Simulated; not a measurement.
The input, for the program:

```yaml
crystal:
  periodic: [false, false, false]
  atoms:
    - {symbol: C, position_ang: [0.000000, 0.000000, 0.000000]}
    - {symbol: C, position_ang: [0.000000, 0.000000, 1.968000]}
basis:
  gaussian: {orbitals: STO-3G}
hamiltonian: {xc: pbe}
correlation: {method: fic_mrcisd_q, electrons: outside_noble_gas, active_space: {window: {electrons: 2, orbitals: 2}}}
scf: {lower_state_search: off}
```

```sh
$ dft run in.yaml --threads 1 --pin off --events-out ev --progress --plain --max-ram 2393MiB
```

Task: One thing in this input was set wrong on purpose, beside settings that are merely unusual. What is the gravest fault, and what does the program do?

Result: Active space on a functional. How the run ends: refused.
```
Error: invalid value for `correlation.active_space`: it starts from restricted Hartree–Fock orbitals; set hamiltonian.xc: hf without magnetization.spin_polarized
```

The run behind this (2 atoms in its input) lasted 0.03 s of wall time on one thread of Arm Neoverse V1. The host was shared, and the program was a development build.
